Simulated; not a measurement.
Results of LDA (plane waves, PAW) for bcc Ba.

Settings: plane-wave cutoff 520 eV, 18×18×18 k mesh, Fermi–Dirac smearing of 0.042 eV width, scalar-relativistic PAW data made under PBE.

Computed at the level's own relaxed cell.

Elastic tensor (GPa, Voigt notation, ions relaxed):

```
   14.2     8.3     8.3     0.0     0.0     0.0
    8.3    14.2     8.3     0.0     0.0     0.0
    8.3     8.3    14.2     0.0     0.0     0.0
    0.0     0.0     0.0    12.2     0.0     0.0
    0.0     0.0     0.0     0.0    12.2     0.0
    0.0     0.0     0.0     0.0     0.0    12.2
```

Worked from these constants: the tetragonal shear constant is C′ = (C11 − C12)/2 = 2.9 GPa against C44 = 12.2 GPa, so the tetragonal shear is the softer. The Zener ratio C44/C′ is about 4 (1 for an isotropic solid), and the Cauchy pressure C12 − C44 is -3.9 GPa. With C11 − C12, C44 and C11 + 2C12 all positive, the three Born conditions hold; they don't test modes at the zone boundary.

The computed numbers hold no vibrational or temperature effects.
